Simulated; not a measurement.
# Nudged elastic band run: C2H5N3

Input file:

```yaml
crystal:
  periodic: [false, false, false]
  atoms:
    - { symbol: "N", position_ang: [-0.608451, 1.329973, -1.252992] }
    - { symbol: C, position_ang: [-0.065112, 0.222917, -0.64765] }
    - { symbol: C, position_ang: [0.153469, -0.588812, 0.338487] }
    - { symbol: "N", position_ang: [0.02878, -1.044194, 1.628726] }
    - { symbol: "N", position_ang: [1.355821, -0.309096, -0.547555] }
    - { symbol: H, position_ang: [-1.558459, 1.543966, -0.944515] }
    - { symbol: H, position_ang: [-0.571304, 1.290573, -2.276019] }
    - { symbol: H, position_ang: [0.325947, -2.017813, 1.74367] }
    - { symbol: H, position_ang: [-0.904355, -0.913628, 2.023267] }
    - { symbol: H, position_ang: [1.926864, 0.435014, -0.062519] }
basis:
  gaussian: { orbitals: def2-mTZVP }
hamiltonian:
  xc: pbe
  dispersion: d4
neb:
  order_check: false
  images: 7
  f_tol: 0.03
  max_iterations: 60
  final_atoms:
    - { symbol: "N", position_ang: [-0.83866343, 1.08013661, -1.29320021] }
    - { symbol: C, position_ang: [-1.08529125, 0.14440502, -0.41808703] }
    - { symbol: C, position_ang: [0.21257296, -0.25140152, 0.25050782] }
    - { symbol: "N", position_ang: [-0.02355341, -0.98064383, 1.38660083] }
    - { symbol: "N", position_ang: [1.35133271, 0.10937048, -0.24751411] }
    - { symbol: H, position_ang: [0.13194733, 1.41955776, -1.4677053] }
    - { symbol: H, position_ang: [-1.58664495, 1.45750263, -1.87250636] }
    - { symbol: H, position_ang: [0.73129953, -1.44837057, 1.88043466] }
    - { symbol: H, position_ang: [-0.97030022, -1.33547584, 1.50261535] }
    - { symbol: H, position_ang: [2.16050074, -0.24618074, 0.28175433] }
  initial_path:
    images:
      - { positions_ang: [[-0.608451, 1.329973, -1.252992], [-0.065112, 0.222917, -0.64765], [0.153469, -0.588812, 0.338487], [0.02878, -1.044194, 1.628726], [1.355821, -0.309096, -0.547555], [-1.558459, 1.543966, -0.944515], [-0.571304, 1.290573, -2.276019], [0.325947, -2.017813, 1.74367], [-0.904355, -0.913628, 2.023267], [1.926864, 0.435014, -0.062519]] }
      - { positions_ang: [[-0.63095095, 1.27632276, -1.25654268], [-0.05406837, 0.24952825, -0.62525788], [0.16500052, -0.5481967, 0.36566834], [0.03015974, -1.02926706, 1.62512023], [1.31045056, -0.31478111, -0.54379788], [-1.56708808, 1.53599817, -0.92225663], [-0.51684584, 1.30063049, -2.25718329], [0.35549292, -1.9854645, 1.73334106], [-0.93575556, -0.93749705, 1.98390952], [1.92680506, 0.40162675, -0.10010077]] }
      - { positions_ang: [[-0.6534509, 1.22267251, -1.26009337], [-0.04302473, 0.27613951, -0.60286576], [0.17653203, -0.50758139, 0.39284967], [0.03153948, -1.01434013, 1.62151445], [1.26508012, -0.32046623, -0.54004076], [-1.57571715, 1.52803034, -0.89999826], [-0.46238769, 1.31068798, -2.23834759], [0.38503885, -1.95311599, 1.72301212], [-0.96715613, -0.9613661, 1.94455203], [1.92674611, 0.3682395, -0.13768254]] }
      - { positions_ang: [[-0.67595085, 1.16902227, -1.26364405], [-0.0319811, 0.30275076, -0.58047364], [0.18806355, -0.46696609, 0.42003101], [0.03291922, -0.99941319, 1.61790868], [1.21970968, -0.32615134, -0.53628365], [-1.58434623, 1.52006251, -0.87773989], [-0.40792953, 1.32074548, -2.21951188], [0.41458477, -1.92076749, 1.71268318], [-0.99855669, -0.98523515, 1.90519455], [1.92668717, 0.33485224, -0.17526431]] }
      - { positions_ang: [[-0.6984508, 1.11537203, -1.26719473], [-0.02093746, 0.32936202, -0.55808153], [0.19959506, -0.42635079, 0.44721235], [0.03429897, -0.98448625, 1.61430291], [1.17433925, -0.33183646, -0.53252653], [-1.5929753, 1.51209468, -0.85548152], [-0.35347137, 1.33080297, -2.20067617], [0.44413069, -1.88841898, 1.70235424], [-1.02995725, -1.0091042, 1.86583706], [1.92662822, 0.30146499, -0.21284608]] }
      - { positions_ang: [[-0.73350396, 1.10656317, -1.2736961], [-0.28702591, 0.28312277, -0.5230829], [0.20283954, -0.38261347, 0.39803622], [0.01983587, -0.98352565, 1.55737739], [1.21858761, -0.22153472, -0.46127342], [-1.16174465, 1.48896045, -1.00853747], [-0.66176477, 1.36247788, -2.11863372], [0.5159229, -1.77840688, 1.74687435], [-1.015043, -1.09069711, 1.77503164], [1.98509635, 0.16455356, -0.08919598]] }
      - { positions_ang: [[-0.76855712, 1.09775432, -1.28019747], [-0.55311436, 0.23688352, -0.48808428], [0.20608401, -0.33887615, 0.34886008], [0.00537278, -0.98256504, 1.50045187], [1.26283598, -0.11123299, -0.39002032], [-0.73051399, 1.46582622, -1.16159341], [-0.97005816, 1.3941528, -2.03659126], [0.58771511, -1.66839478, 1.79139445], [-1.00012874, -1.17229002, 1.68422621], [2.04356448, 0.02764212, 0.03445413]] }
      - { positions_ang: [[-0.80361027, 1.08894546, -1.28669884], [-0.81920281, 0.19064427, -0.45308565], [0.20932849, -0.29513884, 0.29968395], [-0.00909032, -0.98160444, 1.44352635], [1.30708434, -0.00093125, -0.31876721], [-0.29928333, 1.44269199, -1.31464936], [-1.27835155, 1.42582771, -1.95454881], [0.65950732, -1.55838267, 1.83591456], [-0.98521448, -1.25388293, 1.59342078], [2.10203261, -0.10926931, 0.15810423]] }
      - { positions_ang: [[-0.83866343, 1.08013661, -1.29320021], [-1.08529125, 0.14440502, -0.41808703], [0.21257296, -0.25140152, 0.25050782], [-0.02355341, -0.98064383, 1.38660083], [1.35133271, 0.10937048, -0.24751411], [0.13194733, 1.41955776, -1.4677053], [-1.58664495, 1.45750263, -1.87250636], [0.73129953, -1.44837057, 1.88043466], [-0.97030022, -1.33547584, 1.50261535], [2.16050074, -0.24618074, 0.28175433]] }
```

Run as:

```bash
$ dft run input.yaml --threads 2 --pin off --max-ram 3072MiB --backend cpu --events-out ev --progress --plain --runs-dir out
```

Output, in part (warnings, iteration lines):

```
NEB end point (image 0): max|allowed force component| = 5.238e-3 eV/Å (the criterion of neb.relax_end_points is 1.000e-2)
WARN: NEB end point (image 8): max|allowed force component| = 2.237e-1 eV/Å (the criterion of neb.relax_end_points is 1.000e-2). That is over neb.f_tol: it is no minimum, so the barrier can be far off. Relax it first
NEB iter   1: max|band force component| = 3.489e2 eV/Å  barrier→ = 56.3722 eV  barrier← = 57.7555 eV  Δτ_max = 0.1966 Å  (306 SCF iters)
NEB iter   2: max|band force component| = 8.206e1 eV/Å  barrier→ = 13.4186 eV  barrier← = 14.8019 eV  Δτ_max = 0.2000 Å  (241 SCF iters)
NEB iter   3: max|band force component| = 5.303e1 eV/Å  barrier→ = 7.8189 eV  barrier← = 9.2023 eV  Δτ_max = 0.1984 Å  (252 SCF iters)
NEB iter   4: max|band force component| = 2.063e1 eV/Å  barrier→ = 2.7530 eV  barrier← = 4.1364 eV  Δτ_max = 0.1971 Å  (247 SCF iters)
NEB iter   5: max|band force component| = 7.698e0 eV/Å  barrier→ = 1.5559 eV  barrier← = 2.9393 eV  Δτ_max = 0.1986 Å  (235 SCF iters)
NEB iter   6: max|band force component| = 4.679e0 eV/Å  barrier→ = 1.4162 eV  barrier← = 2.7996 eV  Δτ_max = 0.1986 Å  (248 SCF iters)
NEB iter   7: max|band force component| = 4.578e0 eV/Å  barrier→ = 0.9031 eV  barrier← = 2.2865 eV  Δτ_max = 0.1970 Å  (242 SCF iters)
NEB iter   8: max|band force component| = 7.069e0 eV/Å  barrier→ = 0.9197 eV  barrier← = 2.3031 eV  Δτ_max = 0.0997 Å  (244 SCF iters)
NEB iter   9: max|band force component| = 1.578e0 eV/Å  barrier→ = 0.4730 eV  barrier← = 1.8563 eV  Δτ_max = 0.2000 Å  (235 SCF iters)
NEB iter  10: max|band force component| = 2.256e0 eV/Å  barrier→ = 1.0047 eV  barrier← = 2.3881 eV  Δτ_max = 0.1001 Å  (244 SCF iters)
NEB iter  11: max|band force component| = 1.470e0 eV/Å  barrier→ = 0.7600 eV  barrier← = 2.1434 eV  Δτ_max = 0.1002 Å  (240 SCF iters)
NEB iter  12: max|band force component| = 1.035e0 eV/Å  barrier→ = 0.4796 eV  barrier← = 1.8630 eV  Δτ_max = 0.0999 Å  (238 SCF iters)
NEB iter  13: max|band force component| = 1.105e0 eV/Å  barrier→ = 0.2227 eV  barrier← = 1.6060 eV  Δτ_max = 0.0994 Å  (231 SCF iters)
NEB iter  14: max|band force component| = 1.062e0 eV/Å  barrier→ = 0.0602 eV  barrier← = 1.4436 eV  Δτ_max = 0.1019 Å  (241 SCF iters)
NEB iter  15: max|band force component| = 1.209e0 eV/Å  barrier→ = 0.0075 eV  barrier← = 1.3909 eV  Δτ_max = 0.0501 Å  (237 SCF iters)
NEB iter  16: max|band force component| = 7.690e-1 eV/Å  barrier→ = 0.0033 eV  barrier← = 1.3867 eV  Δτ_max = 0.1009 Å  (229 SCF iters)
NEB iter  17: max|band force component| = 7.476e-1 eV/Å  barrier→ = 0.0000 eV  barrier← = 1.3834 eV  Δτ_max = 0.1011 Å  (230 SCF iters)
NEB iter  18: max|band force component| = 8.706e-1 eV/Å  barrier→ = 0.0000 eV  barrier← = 1.3834 eV  Δτ_max = 0.0503 Å  (232 SCF iters)
NEB iter  19: max|band force component| = 6.856e-1 eV/Å  barrier→ = 0.0000 eV  barrier← = 1.3834 eV  Δτ_max = 0.0508 Å  (225 SCF iters)
NEB iter  20: max|band force component| = 6.998e-1 eV/Å  barrier→ = 0.0000 eV  barrier← = 1.3834 eV  Δτ_max = 0.0504 Å  (224 SCF iters)
NEB iter  21: max|band force component| = 8.246e-1 eV/Å  barrier→ = 0.0000 eV  barrier← = 1.3834 eV  Δτ_max = 0.0501 Å  (226 SCF iters)
NEB iter  22: max|band force component| = 8.276e-1 eV/Å  barrier→ = 0.0000 eV  barrier← = 1.3834 eV  Δτ_max = 0.0503 Å  (226 SCF iters)
NEB iter  23: max|band force component| = 8.927e-1 eV/Å  barrier→ = 0.0000 eV  barrier← = 1.3834 eV  Δτ_max = 0.0502 Å  (227 SCF iters)
NEB iter  24: max|band force component| = 8.340e-1 eV/Å  barrier→ = 0.0000 eV  barrier← = 1.3834 eV  Δτ_max = 0.1006 Å  (230 SCF iters)
NEB iter  25: max|band force component| = 7.904e-1 eV/Å  barrier→ = 0.0000 eV  barrier← = 1.3834 eV  Δτ_max = 0.0509 Å  (238 SCF iters)
NEB iter  26: max|band force component| = 8.350e-1 eV/Å  barrier→ = 0.0000 eV  barrier← = 1.3834 eV  Δτ_max = 0.0508 Å  (229 SCF iters)
NEB iter  27: max|band force component| = 7.452e-1 eV/Å  barrier→ = 0.0000 eV  barrier← = 1.3834 eV  Δτ_max = 0.1002 Å  (231 SCF iters)
NEB iter  28: max|band force component| = 8.776e-1 eV/Å  barrier→ = 0.0000 eV  barrier← = 1.3834 eV  Δτ_max = 0.0503 Å  (224 SCF iters)
NEB iter  29: max|band force component| = 4.773e-1 eV/Å  barrier→ = -0.0251 eV  barrier← = 1.3583 eV  CI = image 1  Δτ_max = 0.1002 Å  (227 SCF iters)
NEB iter  30: max|band force component| = 4.798e-1 eV/Å  barrier→ = -0.0176 eV  barrier← = 1.3658 eV  CI = image 1  Δτ_max = 0.1004 Å  (232 SCF iters)
NEB iter  31: max|band force component| = 7.147e-1 eV/Å  barrier→ = 0.0006 eV  barrier← = 1.3840 eV  CI = image 1  Δτ_max = 0.0996 Å  (230 SCF iters)
NEB iter  32: max|band force component| = 6.542e-1 eV/Å  barrier→ = 0.0450 eV  barrier← = 1.4283 eV  CI = image 1  Δτ_max = 0.0997 Å  (239 SCF iters)
NEB iter  33: max|band force component| = 4.702e-1 eV/Å  barrier→ = 0.0389 eV  barrier← = 1.4223 eV  CI = image 1  Δτ_max = 0.0996 Å  (224 SCF iters)
NEB iter  34: max|band force component| = 4.396e-1 eV/Å  barrier→ = 0.0330 eV  barrier← = 1.4164 eV  CI = image 1  Δτ_max = 0.0998 Å  (234 SCF iters)
NEB iter  35: max|band force component| = 3.103e-1 eV/Å  barrier→ = 0.0258 eV  barrier← = 1.4092 eV  CI = image 1  Δτ_max = 0.1001 Å  (227 SCF iters)
NEB iter  36: max|band force component| = 3.369e-1 eV/Å  barrier→ = 0.0188 eV  barrier← = 1.4022 eV  CI = image 1  Δτ_max = 0.0500 Å  (229 SCF iters)
NEB iter  37: max|band force component| = 1.906e-1 eV/Å  barrier→ = 0.0133 eV  barrier← = 1.3967 eV  CI = image 1  Δτ_max = 0.0500 Å  (228 SCF iters)
NEB iter  38: max|band force component| = 2.341e-1 eV/Å  barrier→ = 0.0110 eV  barrier← = 1.3943 eV  CI = image 1  Δτ_max = 0.0499 Å  (222 SCF iters)
NEB iter  39: max|band force component| = 3.638e-1 eV/Å  barrier→ = 0.0102 eV  barrier← = 1.3935 eV  CI = image 1  Δτ_max = 0.0496 Å  (235 SCF iters)
NEB iter  40: max|band force component| = 2.468e-1 eV/Å  barrier→ = 0.0088 eV  barrier← = 1.3922 eV  CI = image 1  Δτ_max = 0.0999 Å  (231 SCF iters)
NEB iter  41: max|band force component| = 5.000e-1 eV/Å  barrier→ = 0.0075 eV  barrier← = 1.3908 eV  CI = image 1  Δτ_max = 0.0500 Å  (229 SCF iters)
NEB iter  42: max|band force component| = 5.258e-1 eV/Å  barrier→ = 0.0071 eV  barrier← = 1.3904 eV  CI = image 1  Δτ_max = 0.0503 Å  (233 SCF iters)
NEB iter  43: max|band force component| = 6.056e-1 eV/Å  barrier→ = 0.0070 eV  barrier← = 1.3903 eV  CI = image 1  Δτ_max = 0.0998 Å  (229 SCF iters)
NEB iter  44: max|band force component| = 7.446e-1 eV/Å  barrier→ = 0.0070 eV  barrier← = 1.3903 eV  CI = image 1  Δτ_max = 0.1982 Å  (230 SCF iters)
NEB iter  45: max|band force component| = 6.788e-1 eV/Å  barrier→ = 0.0070 eV  barrier← = 1.3904 eV  CI = image 1  Δτ_max = 0.1997 Å  (240 SCF iters)
NEB iter  46: max|band force component| = 1.063e0 eV/Å  barrier→ = 0.0070 eV  barrier← = 1.3904 eV  CI = image 1  Δτ_max = 0.0997 Å  (246 SCF iters)
NEB iter  47: max|band force component| = 1.060e0 eV/Å  barrier→ = 0.0070 eV  barrier← = 1.3904 eV  CI = image 1  Δτ_max = 0.0909 Å  (228 SCF iters)
NEB iter  48: max|band force component| = 7.714e-1 eV/Å  barrier→ = 0.0070 eV  barrier← = 1.3904 eV  CI = image 1  Δτ_max = 0.1815 Å  (222 SCF iters)
NEB iter  49: max|band force component| = 9.903e-1 eV/Å  barrier→ = 0.0070 eV  barrier← = 1.3904 eV  CI = image 1  Δτ_max = 0.0913 Å  (219 SCF iters)
NEB iter  50: max|band force component| = 5.858e-1 eV/Å  barrier→ = 0.0071 eV  barrier← = 1.3904 eV  CI = image 1  Δτ_max = 0.0912 Å  (219 SCF iters)
NEB iter  51: max|band force component| = 3.514e-1 eV/Å  barrier→ = 0.0071 eV  barrier← = 1.3904 eV  CI = image 1  Δτ_max = 0.0746 Å  (217 SCF iters)
NEB iter  52: max|band force component| = 2.342e-1 eV/Å  barrier→ = 0.0071 eV  barrier← = 1.3904 eV  CI = image 1  Δτ_max = 0.0677 Å  (219 SCF iters)
NEB iter  53: max|band force component| = 2.760e-1 eV/Å  barrier→ = 0.0071 eV  barrier← = 1.3904 eV  CI = image 1  Δτ_max = 0.0340 Å  (202 SCF iters)
NEB iter  54: max|band force component| = 1.315e-1 eV/Å  barrier→ = 0.0071 eV  barrier← = 1.3904 eV  CI = image 1  Δτ_max = 0.0397 Å  (224 SCF iters)
NEB iter  55: max|band force component| = 1.271e-1 eV/Å  barrier→ = 0.0071 eV  barrier← = 1.3904 eV  CI = image 1  Δτ_max = 0.0465 Å  (207 SCF iters)
NEB iter  56: max|band force component| = 8.846e-2 eV/Å  barrier→ = 0.0071 eV  barrier← = 1.3904 eV  CI = image 1  Δτ_max = 0.0548 Å  (211 SCF iters)
NEB iter  57: max|band force component| = 1.987e-1 eV/Å  barrier→ = 0.0071 eV  barrier← = 1.3904 eV  CI = image 1  Δτ_max = 0.0273 Å  (204 SCF iters)
NEB iter  58: max|band force component| = 1.486e-1 eV/Å  barrier→ = 0.0071 eV  barrier← = 1.3904 eV  CI = image 1  Δτ_max = 0.0548 Å  (217 SCF iters)
NEB iter  59: max|band force component| = 2.985e-1 eV/Å  barrier→ = 0.0071 eV  barrier← = 1.3904 eV  CI = image 1  Δτ_max = 0.0539 Å  (217 SCF iters)
NEB iter  60: max|band force component| = 4.185e-1 eV/Å  barrier→ = 0.0071 eV  barrier← = 1.3904 eV  CI = image 1  Δτ_max = 0.0545 Å  (216 SCF iters)
Error: NEB band did not converge after 60 iterations: max|band force component| = 4.18e-1 eV/Å (threshold 3.0e-2); raise `neb.max_iterations` in a new run, which can start from the last band evaluated (`neb.initial_path`, with `crystal.atoms` and `neb.final_atoms` set to its first and last images), …
```

It did not converge within its limit. The band didn't meet its force threshold, so its energies are provisional: the largest band force was still 0.42 eV/Å, and over the last iterations the top stayed at 0.01 eV. The end points aren't both relaxed to the band's threshold either. The orbitals stay closed-shell, which can raise the energy where a bond breaks towards radicals; this wasn't checked here.

Final band (atoms are numbered from 1 in the order of the input):

```csv
image,path coordinate (Å),energy (eV),C2–N5 (Å),height of N1 over the plane of its neighbours (Å)
0,0.00,0.000,1.52,-0.32
1,0.62,0.007,1.61,-0.27
2,1.57,-0.375,2.05,0.03
3,2.52,-1.127,2.32,0.03
4,3.45,-1.087,2.32,0.04
5,4.41,-1.076,2.53,0.02
6,5.38,-1.085,2.57,0.02
7,6.32,-0.981,2.34,0.06
8,7.26,-1.383,2.44,0.02
```

Time of the run: 11 min on 2 threads of Arm Neoverse V1, with other jobs on the host, peak memory 0.18 GiB.
